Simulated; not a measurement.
## What a trial cell of CdPt relaxes into

The calculation used DFT PBE, scalar-relativistic, plane waves, PAW. Cutoff 420 eV, Γ-centred k mesh, Gaussian smearing, no spin polarisation in the final step.

The start puts CdPt on the CuPt (L1_1) structure type (R-3m, No. 166), with Cd in place of Cu, at a guessed volume.

```
CELL_PARAMETERS angstrom
1.45225 0.83846 4.62569
-1.45225 0.83846 4.62569
0.00000 -1.67692 4.62569
ATOMIC_POSITIONS crystal
Cd 0.00000 0.00000 0.00000
Pt 0.50000 0.50000 0.50000
```

Cell and atoms relax at zero pressure; the relaxation can't lower the symmetry of the start. After a coarse first stage the cell is made exact in the group found at 0.06 Å.

Energies over the elements count from the elements' standard structures at the same level, with no empirical corrections.

(1) Which crystal results?

(2) What are its volume, energy, density and gap?

Answers

(1) It keeps R-3m (No. 166). The result has the CuPt (L1_1) structure. Conventional cell: a = 2.990 Å, c = 13.682 Å. Cd is coordinated by 6 Pt at 2.86 Å and 6 Cd at 2.99 Å; around Pt lie 6 Cd at 2.86 Å and 6 Pt at 2.99 Å.

```cif
data_structure
_symmetry_space_group_name_H-M 'R-3m:H'
_symmetry_Int_Tables_number 166
_cell_length_a 2.9902
_cell_length_b 2.9902
_cell_length_c 13.6822
_cell_angle_alpha 90.000
_cell_angle_beta 90.000
_cell_angle_gamma 120.000
_cell_volume 105.95
loop_
_atom_site_label
_atom_site_type_symbol
_atom_site_symmetry_multiplicity
_atom_site_Wyckoff_symbol
_atom_site_fract_x
_atom_site_fract_y
_atom_site_fract_z
_atom_site_occupancy
Cd1 Cd 3 a 0.00000 0.00000 0.00000 1
Pt1 Pt 3 b 0.66667 0.33333 0.83333 1
```

(2) The volume per atom is 17.66 Å³, the density is 14.46 g/cm³ and the energy over the elements is -0.18 eV/atom. The gap on the 24×24×24 mesh is 0 eV (a metal).

The final run used a 24×24×24 mesh on its 2-atom cell and 0.10 eV smearing. The k mesh leaves about 4 meV/atom of noise in metals. Spin–orbit coupling is left out. Symmetry constrained the relaxation, so the result can be a saddle point.

Cost: 3 runs of about 4.5 core-minutes in all, on Arm Neoverse V2 (shared hosts).